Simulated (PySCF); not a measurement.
A side-by-side comparison of computed properties.

First species: acetone, C₃H₆O.
Bonds: C1–C2, C2–C3, C2–O4 (double). Hydrogens: H5, H6, H7 on C1; H8, H9, H10 on C3.

Second species: C3H7F3O2Si2.
Geometry (GFN2-xTB, Å), atoms numbered from 1 in this order:
```xyz
17
C3H7F3O2Si2 angstrom
C      2.4661   -0.9213   -0.4993
Si     1.3773    0.4140    0.2913
Si    -0.7933    0.1967   -0.5081
O     -1.7746   -0.6271    0.5738
C     -1.3994   -1.7640    1.1039
O     -0.3448   -2.2900    0.9034
C     -1.7071    1.9108   -0.4091
F     -3.0201    1.8736   -0.6888
F     -1.1666    2.7917   -1.2808
F     -1.5934    2.4867    0.8069
H      2.5152   -0.8125   -1.5794
H      3.4817   -0.8713   -0.1189
H      2.0789   -1.9119   -0.2787
H      1.3895    0.2850    1.7583
H      1.8917    1.7522   -0.0429
H     -1.2312   -0.3232   -1.8072
H     -2.1769   -2.1771    1.7656
```

Levels: PBE0/pcSseg-1 for dipole moment, HOMO energy, LUMO energy and HOMO–LUMO gap; GFN2-xTB for rotational constant A and rotational constant C. Geometries: GFN2-xTB. Each structure is a single optimised conformer of the isolated species, non-relativistic unless stated. Electronic properties by PySCF.

The conformers computed, where there is a choice (atom-mapped SMILES and torsion angles):
- `[CH3:1][SiH2:2][Si@@H:3]([O:4][CH:5]=[O:6])[C:7]([F:8])([F:9])[F:10]`: C1–Si2–Si3–O4 99°, Si2–Si3–O4–C5 -49°, Si3–O4–C5–O6 2°, Si2–Si3–C7–F8 -172°

Values for the first species:

```
Dipole moment         : 2.99 D
HOMO energy           : -7.22 eV
LUMO energy           : -0.26 eV
HOMO–LUMO gap         : 6.96 eV
Rotational constant A : 10.064 GHz
Rotational constant C : 4.972 GHz
```

Estimate the same properties for the second species, and the change in each.

| property | first | second | second less first |
| --- | --- | --- | --- |
| dipole moment | 2.99 D | 1.94 D | -1.05 D |
| HOMO energy | -7.22 eV | -8.74 eV | -1.52 eV |
| LUMO energy | -0.26 eV | -0.93 eV | -0.67 eV |
| HOMO–LUMO gap | 6.96 eV | 7.81 eV | +0.85 eV |
| rotational constant A | 10.064 GHz | 1.311 GHz | -8.753 GHz |
| rotational constant C | 4.972 GHz | 0.517 GHz | -4.455 GHz |

On the first: In atomic units the dipole is 1.18 e·bohr (1 au = 2.5417 D).

On the second: The dipole matches unit charges of opposite sign 0.40 Å apart (1 e·Å = 4.8032 D).

Run times: of two timed runs behind this (PBE0/pcSseg-1 NMR shielding; inputs of 10 to 17 atoms), the shorter took 11 s of wall time and the longer 85 s, on one thread of Intel Xeon at 2.7 GHz (where recorded). Some hosts were shared with other jobs.
